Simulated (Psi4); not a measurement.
# C2H4O− (SMILES C[CH][O-]) at UTPSS/def2-TZVP

What is the vertical ionisation energy of C2H4O− at UTPSS/def2-TZVP? 

Program for the calculation: Psi4 1.11.

2 further runs of the same task are left out: 2 set aside as unsound or not needed.

**1. The structure to begin with**

C2H4O−: 7 atoms, total charge -1, spin state doublet. SMILES: `C[CH][O-]`. Geometry: relaxed at GFN2-xTB.

Bond lengths: C1–C2 1.519 Å, C2–O3 1.311 Å, C1–H4 1.115 Å, C1–H5 1.100 Å, C1–H6 1.093 Å, C2–H7 1.124 Å. Angles: C1–C2–O3 121.0°, C1–C2–H7 111.8°, O3–C2–H7 117.8°, C2–C1–H4 114.7°, C2–C1–H5 110.8°, C2–C1–H6 109.8°, H4–C1–H5 106.3°, H4–C1–H6 106.6°, H5–C1–H6 108.4°.

**2. Energy and forces at UTPSS/def2-TZVP**

File run.py:

```python
import psi4

psi4.set_memory('1600 MB')
psi4.set_num_threads(1)
psi4.core.set_output_file('output.dat', False)

m = psi4.geometry("""
-1 2
C     -0.489130     0.403130    -0.073660
C      0.800230    -0.385170     0.075770
O      1.108100    -0.966800     1.209890
H     -1.398900    -0.219570    -0.239960
H     -0.427090     1.093780    -0.927220
H     -0.671930     0.988150     0.831200
H      1.078710    -0.913510    -0.876030
symmetry c1
""")

psi4.set_options({
    'basis': 'def2-TZVP',
    'reference': 'uks',
    'puream': True,
    'e_convergence': 1e-09,
    'd_convergence': 1e-08,
    'scf_type': 'pk',
    'dft_radial_points': 99,
    'dft_spherical_points': 590,
    'maxiter': 200,
})

e, wfn = psi4.gradient("tpss", molecule=m, return_wfn=True)
psi4.oeprop(wfn, "LOWDIN_CHARGES", "DIPOLE", "MAYER_INDICES")
print('gradient / Eh bohr^-1')
print(e.np.round(6))
print(f'energy = {wfn.energy():.10f} Eh')
for k, v in sorted(psi4.core.scalar_variables().items()):
    print(f'{k:45s} {v:18.10f}')
```

Run with:

```console
python run.py
```

output.dat:

```text
gradient() will perform analytic gradient computation.

   => Loading Basis Set <=

    Name: DEF2-TZVP
    Role: ORBITAL
    Keyword: BASIS

         ---------------------------------------------------------
                                   SCF
                              UKS Reference
                        1 Threads,   1525 MiB Core
         ---------------------------------------------------------

  ==> Geometry <==

    Molecular point group: c1
    Full point group: C1

    Geometry (in Angstrom), charge = -1, multiplicity = 2:

       Center              X                  Y                   Z               Mass
    ------------   -----------------  -----------------  -----------------  -----------------
         C           -0.944014655435     0.727756787790    -0.486048694678    12.000000000000
         C            0.345345344565    -0.060543212210    -0.336618694678    12.000000000000
         O            0.653215344565    -0.642173212210     0.797501305322    15.994914619570
         H           -1.853784655435     0.105056787790    -0.652348694678     1.007825032230
         H           -0.881974655435     1.418406787790    -1.339608694678     1.007825032230
         H           -1.126814655435     1.312776787790     0.418811305322     1.007825032230
         H            0.623825344565    -0.588883212210    -1.288418694678     1.007825032230

  Running in c1 symmetry.

  Rotational constants: A =      1.73051  B =      0.32106  C =      0.28747 [cm^-1]
  Rotational constants: A =  51879.45557  B =   9625.13814  C =   8618.03336 [MHz]
  Nuclear repulsion =   67.269361817629758

  Charge       = -1
  Multiplicity = 2
  Electrons    = 25
  Nalpha       = 13
  Nbeta        = 12

  ==> Algorithm <==

  SCF Algorithm Type is PK.
  DIIS enabled.
  MOM disabled.
  Fractional occupation disabled.
  Guess Type is SAD.
  Energy threshold   = 1.00e-09
  Density threshold  = 1.00e-08
  Integral threshold = 1.00e-12

  ==> Primary Basis <==

  Basis Set: DEF2-TZVP
    Blend: DEF2-TZVP
    Number of shells: 49
    Number of basis functions: 117
    Number of Cartesian functions: 132
    Spherical Harmonics?: true
    Max angular momentum: 3

  ==> DFT Potential <==

   => LibXC <=

    Version 7.1.2

   => Composite Functional: TPSS <=

    TPSS Meta-GGA XC Functional

    Deriv               =              1
    GGA                 =           TRUE
    Meta                =           TRUE

    Exchange Hybrid     =          FALSE
    MP2 Hybrid          =          FALSE

   => Exchange Functionals <=

    1.0000   XC_MGGA_X_TPSS

   => Correlation Functionals <=

    1.0000   XC_MGGA_C_TPSS

   => LibXC Density Thresholds  <==

    XC_MGGA_C_TPSS:  1.00E-15
    XC_MGGA_X_TPSS:  1.00E-15

   => Molecular Quadrature <=

    Radial Scheme          =       TREUTLER
    Pruning Scheme         =           NONE
    Nuclear Scheme         =       TREUTLER

    Blocking Scheme        =         OCTREE
    BS radius alpha        =              1
    Pruning alpha          =              1
    Radial Points          =             99
    Spherical Points       =            590
    Total Points           =         390293
    Total Blocks           =           2797
    Max Points             =            256
    Max Functions          =            116
    Weights Tolerance      =       1.00E-15

  ==> Integral Setup <==

  Using in-core PK algorithm.
   Calculation information:
      Number of atoms:                   7
      Number of AO shells:              49
      Number of primitives:             84
      Number of atomic orbitals:       132
      Number of basis functions:       117

      Integral cutoff                 1.00e-12
      Number of threads:                 1

  Performing in-core PK
  Using 47658312 doubles for integral storage.
  We computed 722478 shell quartets total.
  Whereas there are 750925 unique shell quartets.

  ==> DiskJK: Disk-Based J/K Matrices <==

    J tasked:                  Yes
    K tasked:                   No
    wK tasked:                  No
    Memory [MiB]:             1029
    Schwarz Cutoff:          1E-12

  Cached 4.0% of DFT collocation blocks in 0.115 [GiB].

  Minimum eigenvalue in the overlap matrix is 6.3569581988E-04.
  Reciprocal condition number of the overlap matrix is 8.5764489996E-05.
    Using symmetric orthogonalization.

  ==> Pre-Iterations <==

  SCF Guess: Superposition of Atomic Densities via on-the-fly atomic UHF (no occupation information).

   -------------------------
    Irrep   Nso     Nmo
   -------------------------
     A        117     117
   -------------------------
    Total     117     117
   -------------------------

  ==> Iterations <==

                        Total Energy        Delta E     RMS |[F,P]|

   @UKS iter SAD:  -153.19904962986834   -1.53199e+02   0.00000e+00
   @UKS iter   1:  -153.30639538566322   -1.07346e-01   9.02215e-03 DIIS/ADIIS
   @UKS iter   2:  -149.77893817874940    3.52746e+00   2.08215e-02 DIIS/ADIIS
   @UKS iter   3:  -153.62622333465805   -3.84729e+00   6.07573e-03 DIIS/ADIIS
   @UKS iter   4:  -153.83642519806625   -2.10202e-01   2.61942e-03 DIIS/ADIIS
   @UKS iter   5:  -153.86630269723881   -2.98775e-02   9.14512e-04 DIIS/ADIIS
   @UKS iter   6:  -153.87224378652883   -5.94109e-03   3.39473e-04 DIIS/ADIIS
   @UKS iter   7:  -153.87293564405516   -6.91858e-04   4.19020e-05 DIIS
   @UKS iter   8:  -153.87294787817379   -1.22341e-05   1.43200e-05 DIIS
   @UKS iter   9:  -153.87294957435671   -1.69618e-06   3.04250e-06 DIIS
   @UKS iter  10:  -153.87294966958808   -9.52314e-08   1.02525e-06 DIIS
   @UKS iter  11:  -153.87294968081906   -1.12310e-08   1.86492e-07 DIIS
   @UKS iter  12:  -153.87294968118741   -3.68345e-10   1.15327e-07 DIIS
   @UKS iter  13:  -153.87294968128978   -1.02375e-10   1.86073e-08 DIIS
   @UKS iter  14:  -153.87294968129240   -2.61480e-12   6.11749e-09 DIIS
  Energy and wave function converged.

  ==> Post-Iterations <==

   Electrons on quadrature grid:
      Nalpha   =   13.0000001822 ; deviation = 1.822e-07
      Nbeta    =   12.0000001000 ; deviation = 9.997e-08
      Ntotal   =   25.0000002822 ; deviation = 2.822e-07

   @Spin Contamination Metric:   3.588025920E-03
   @S^2 Expected:                7.500000000E-01
   @S^2 Observed:                7.535880259E-01
   @S   Expected:                5.000000000E-01
   @S   Observed:                5.000000000E-01

    Orbital Energies [Eh]
    ---------------------

    Alpha Occupied:

       1A    -18.581752     2A     -9.778276     3A     -9.772312
       4A     -0.645942     5A     -0.458728     6A     -0.284480
       7A     -0.182393     8A     -0.171123     9A     -0.125925
      10A     -0.093261    11A     -0.047991    12A      0.051260
      13A      0.141044

    Alpha Virtual:

      14A      0.209075    15A      0.256141    16A      0.267848
      17A      0.285592    18A      0.331819    19A      0.345378
      20A      0.396360    21A      0.405155    22A      0.434440
[... 31 lines of this table left out ...]
     116A     22.624223   117A     43.787768

    Beta Occupied:

       1A    -18.572831     2A     -9.778526     3A     -9.763554
       4A     -0.631233     5A     -0.454222     6A     -0.268971
       7A     -0.178417     8A     -0.163489     9A     -0.121226
      10A     -0.084986    11A     -0.007006    12A      0.056572

    Beta Virtual:

      13A      0.198960    14A      0.215397    15A      0.259398
      16A      0.273032    17A      0.290932    18A      0.336055
      19A      0.350458    20A      0.401190    21A      0.411646
[... 31 lines of this table left out ...]
     115A     22.387048   116A     22.638123   117A     43.799243

    Final Occupation by Irrep:
              A
    DOCC [    12 ]
    SOCC [     1 ]
    NA   [    13 ]
    NB   [    12 ]

  @UKS Final Energy:  -153.87294968129240

   => Energetics <=

    Nuclear Repulsion Energy =             67.2693618176297576
    One-Electron Energy =                -347.8703311026408755
    Two-Electron Energy =                 147.8794428766985334
    DFT Exchange-Correlation Energy =     -21.1514232729798195
    Empirical Dispersion Energy =           0.0000000000000000
    VV10 Nonlocal Energy =                  0.0000000000000000
    Total Energy =                       -153.8729496812923969

  UHF NO Occupations:
  HONO-2 :   11  A 1.9997169
  HONO-1 :   12  A 1.9988632
  HONO-0 :   13  A 1.0000000
  LUNO+0 :   14  A 0.0011368
  LUNO+1 :   15  A 0.0002831
  LUNO+2 :   16  A 0.0001687
  LUNO+3 :   17  A 0.0000814

Computation Completed

Properties will be evaluated at   0.000000,   0.000000,   0.000000 [a0]

Properties computed using the SCF density matrix

 Multipole Moments:

 ------------------------------------------------------------------------------------
     Multipole            Electronic (a.u.)      Nuclear  (a.u.)        Total (a.u.)
 ------------------------------------------------------------------------------------

 L = 1.  Multiply by 2.5417464519 to convert [e a0] to [Debye]
 Dipole X            :          2.3875026           -3.0330893           -0.6455867
 Dipole Y            :         -1.6815776            2.1037431            0.4221655
 Dipole Z            :          2.2493961           -2.6787977           -0.4294015
 Magnitude           :                                                    0.8828316

 ------------------------------------------------------------------------------------

	total time  =         74 seconds =       1.23 minutes

         ------------------------------------------------------------
                                   SCF GRAD
         ------------------------------------------------------------

  ==> Geometry <==

    Molecular point group: c1
    Full point group: C1

    Geometry (in Angstrom), charge = -1, multiplicity = 2:

       Center              X                  Y                   Z               Mass
    ------------   -----------------  -----------------  -----------------  -----------------
         C           -0.944014655435     0.727756787790    -0.486048694678    12.000000000000
         C            0.345345344565    -0.060543212210    -0.336618694678    12.000000000000
         O            0.653215344565    -0.642173212210     0.797501305322    15.994914619570
         H           -1.853784655435     0.105056787790    -0.652348694678     1.007825032230
         H           -0.881974655435     1.418406787790    -1.339608694678     1.007825032230
         H           -1.126814655435     1.312776787790     0.418811305322     1.007825032230
         H            0.623825344565    -0.588883212210    -1.288418694678     1.007825032230

  Nuclear repulsion =   67.269361817629758

  ==> Basis Set <==

  Basis Set: DEF2-TZVP
    Blend: DEF2-TZVP
    Number of shells: 49
    Number of basis functions: 117
    Number of Cartesian functions: 132
    Spherical Harmonics?: true
    Max angular momentum: 3

  ==> DirectJKGrad: Integral-Direct SCF Gradients <==

    Gradient:                    1
    J tasked:                  Yes
    K tasked:                   No
    wK tasked:                  No
    Integrals threads:           1
    Schwarz Cutoff:          1E-12

  ==> DFT Potential <==

   => LibXC <=

    Version 7.1.2

   => Composite Functional: TPSS <=

    TPSS Meta-GGA XC Functional

    Deriv               =              1
    GGA                 =           TRUE
    Meta                =           TRUE

    Exchange Hybrid     =          FALSE
    MP2 Hybrid          =          FALSE

   => Exchange Functionals <=

    1.0000   XC_MGGA_X_TPSS

   => Correlation Functionals <=

    1.0000   XC_MGGA_C_TPSS

   => LibXC Density Thresholds  <==

    XC_MGGA_C_TPSS:  1.00E-15
    XC_MGGA_X_TPSS:  1.00E-15

   => Molecular Quadrature <=

    Radial Scheme          =       TREUTLER
    Pruning Scheme         =           NONE
    Nuclear Scheme         =       TREUTLER

    Blocking Scheme        =         OCTREE
    BS radius alpha        =              1
    Pruning alpha          =              1
    Radial Points          =             99
    Spherical Points       =            590
    Total Points           =         390293
    Total Blocks           =           2797
    Max Points             =            256
    Max Functions          =            116
    Weights Tolerance      =       1.00E-15

  -Total Gradient:
     Atom            X                  Y                   Z
    ------   -----------------  -----------------  -----------------
       1       -0.005047092569     0.000654989782     0.001560490716
       2       -0.007803621784     0.003427512313    -0.005986618161
       3        0.005130193754    -0.002734254117     0.004682836583
       4        0.006540348551     0.002931628970    -0.001110280815
       5        0.000889887358    -0.001292855513     0.002368855384
       6        0.001036203446    -0.002646214620    -0.003755001886
       7       -0.000749758890    -0.000335300073     0.002241816009

	total time  =         13 seconds =       0.22 minutes

Properties will be evaluated at   0.000000,   0.000000,   0.000000 [a0]
OEProp: No title given, name of density matrix used for the following properties is 'SCF alpha density'

 Multipole Moments:

 ------------------------------------------------------------------------------------
     Multipole            Electronic (a.u.)      Nuclear  (a.u.)        Total (a.u.)
 ------------------------------------------------------------------------------------

 L = 1.  Multiply by 2.5417464519 to convert [e a0] to [Debye]
 Dipole X            :          2.3875026           -3.0330893           -0.6455867
 Dipole Y            :         -1.6815776            2.1037431            0.4221655
 Dipole Z            :          2.2493961           -2.6787977           -0.4294015
 Magnitude           :                                                    0.8828316

 ------------------------------------------------------------------------------------
  Lowdin Charges: (a.u.)
   Center  Symbol    Alpha    Beta     Spin     Total
       1     C     3.22801  3.16935  0.05866 -0.39736
       2     C     3.58260  3.03203  0.55057 -0.61463
       3     O     4.26881  3.96978  0.29903 -0.23859
       4     H     0.51063  0.44140  0.06923  0.04796
       5     H     0.46215  0.45761  0.00454  0.08024
       6     H     0.45853  0.45408  0.00444  0.08739
       7     H     0.48928  0.47574  0.01354  0.03499

  Total alpha = 13.00000, Total beta = 12.00000, Total charge = -1.00000

  Mayer Bond Indices:

  Total Bond Index:
  Irrep: 1 Size: 7 x 7

                 1                   2                   3                   4                   5

    1     0.00000000000000     0.82883880889808    -0.21516266165362     0.84300381121382     0.94030934227724
    2     0.82883880889808     0.00000000000000     1.73207146529348     0.08296295221893     0.02849443234070
    3    -0.21516266165362     1.73207146529348     0.00000000000000     0.06449534294445     0.06830862666561
    4     0.84300381121382     0.08296295221893     0.06449534294445     0.00000000000000    -0.00635117518530
    5     0.94030934227724     0.02849443234070     0.06830862666561    -0.00635117518530     0.00000000000000
    6     0.95152453265225     0.00183369375290     0.06546985650742    -0.00837042504910    -0.00311959731153
    7    -0.07208610437487     0.90691383743330     0.03162727266494     0.00148502772548     0.01280906043172

                 6                   7

    1     0.95152453265225    -0.07208610437487
    2     0.00183369375290     0.90691383743330
    3     0.06546985650742     0.03162727266494
    4    -0.00837042504910     0.00148502772548
    5    -0.00311959731153     0.01280906043172
    6     0.00000000000000     0.02384891961729
    7     0.02384891961729     0.00000000000000

  Alpha Contribution:
  Irrep: 1 Size: 7 x 7

                 1                   2                   3                   4                   5

    1     0.00000000000000     0.37930588658991    -0.12560467692701     0.36614379774805     0.47392524565720
    2     0.37930588658991     0.00000000000000     0.64532637106544     0.08172514833652     0.02496374640959
    3    -0.12560467692701     0.64532637106544     0.00000000000000     0.04900694216697     0.03807139865363
    4     0.36614379774805     0.08172514833652     0.04900694216697     0.00000000000000    -0.00149278910926
    5     0.47392524565720     0.02496374640959     0.03807139865363    -0.00149278910926     0.00000000000000
    6     0.47976222362145    -0.00510466531455     0.02993255433428    -0.00730808533278    -0.00194809517720
    7    -0.01725381161436     0.42730703552785     0.01623270272872    -0.00306090290958     0.00463711415646

                 6                   7

    1     0.47976222362145    -0.01725381161436
    2    -0.00510466531455     0.42730703552785
    3     0.02993255433428     0.01623270272872
    4    -0.00730808533278    -0.00306090290958
    5    -0.00194809517720     0.00463711415646
    6     0.00000000000000     0.01095057442503
    7     0.01095057442503     0.00000000000000

  Beta Contribution:
  Irrep: 1 Size: 7 x 7

                 1                   2                   3                   4                   5

    1     0.00000000000000     0.44953292230817    -0.08955798472661     0.47686001346578     0.46638409662004
    2     0.44953292230817     0.00000000000000     1.08674509422804     0.00123780388241     0.00353068593111
    3    -0.08955798472661     1.08674509422804     0.00000000000000     0.01548840077748     0.03023722801198
    4     0.47686001346578     0.00123780388241     0.01548840077748     0.00000000000000    -0.00485838607604
    5     0.46638409662004     0.00353068593111     0.03023722801198    -0.00485838607604     0.00000000000000
    6     0.47176230903080     0.00693835906745     0.03553730217314    -0.00106233971632    -0.00117150213433
    7    -0.05483229276051     0.47960680190546     0.01539456993622     0.00454593063506     0.00817194627527

                 6                   7

    1     0.47176230903080    -0.05483229276051
    2     0.00693835906745     0.47960680190546
    3     0.03553730217314     0.01539456993622
    4    -0.00106233971632     0.00454593063506
    5    -0.00117150213433     0.00817194627527
    6     0.00000000000000     0.01289834519226
    7     0.01289834519226     0.00000000000000

  Atomic Valences:

 #  #
 Irrep: 1
      1:    3.276427729012913
      2:    3.581115189937389
      3:    1.746809902422285
      4:    0.977225533868288
      5:    1.040450689218441
      6:    1.031186980169233
      7:    0.904598013497877
```

Standard output:

```text
gradient / Eh bohr^-1
[[-0.005047  0.000655  0.00156 ]
 [-0.007804  0.003428 -0.005987]
 [ 0.00513  -0.002734  0.004683]
 [ 0.00654   0.002932 -0.00111 ]
 [ 0.00089  -0.001293  0.002369]
 [ 0.001036 -0.002646 -0.003755]
 [-0.00075  -0.000335  0.002242]]
energy = -153.8729496813 Eh
CURRENT ENERGY                                   -153.8729496813
CURRENT REFERENCE ENERGY                         -153.8729496813
DD SOLVATION ENERGY                                 0.0000000000
DFT FUNCTIONAL TOTAL ENERGY                      -153.8729496813
DFT TOTAL ENERGY                                 -153.8729496813
DFT VV10 ENERGY                                     0.0000000000
DFT XC ENERGY                                     -21.1514232730
GRID ELECTRONS ALPHA                               13.0000001822
GRID ELECTRONS BETA                                12.0000001000
GRID ELECTRONS TOTAL                               25.0000002822
NUCLEAR REPULSION ENERGY                           67.2693618176
ONE-ELECTRON ENERGY                              -347.8703311026
PCM POLARIZATION ENERGY                             0.0000000000
PE ENERGY                                           0.0000000000
SCF ITERATION ENERGY                             -153.8729496813
SCF ITERATIONS                                     14.0000000000
SCF TOTAL ENERGY                                 -153.8729496813
TWO-ELECTRON ENERGY                               147.8794428767
XC GRID RADIAL POINTS                              99.0000000000
XC GRID SPHERICAL POINTS                          590.0000000000
XC GRID TOTAL POINTS                           390293.0000000000
```

Wall time 89 s (1 thread of Intel Xeon 6975P-C (Granite Rapids), shared host); peak memory 0.72 GiB.

(Continued in part 2 of 2.)
